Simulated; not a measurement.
Zinc-blende AgI (metastable phase) was calculated with r²SCAN (PAW).

Settings: plane-wave cutoff 600 eV, 10×10×10 k mesh, finite displacements, no spin polarisation, scalar-relativistic PAW data made under PBE.

The cell has the measured lattice parameters. Conventional cell: a = 6.4990 Å, b = 6.4990 Å, c = 6.4990 Å, α = 90.00°, β = 90.00°, γ = 90.00°.

```xyz
2
Lattice="0.0000 3.2495 3.2495 3.2495 0.0000 3.2495 3.2495 3.2495 0.0000" Properties=species:S:1:pos:R:3 pbc="T T T"
Ag     0.0000     0.0000     0.0000
I      4.8742     4.8742     4.8742
```

Harmonic phonon frequencies (cm⁻¹; i marks an imaginary mode; at Γ without the LO shift):

```json
[
 {"q point": "Γ", "frequencies": "0 0 0 106 106 106"},
 {"q point": "X", "frequencies": "?"},
 {"q point": "L", "frequencies": "13 13 75 114 114 125"}
]
```

### Question
What belongs in the gaps?

### Answer

- X, frequencies: 15 15 91 112 123 123

With the long-range field the LO mode at Γ lies at 122 cm⁻¹.

No imaginary mode appears at these points.

Note: the cell isn't this level's own, so it is under some stress, which shifts stiffness and frequencies.
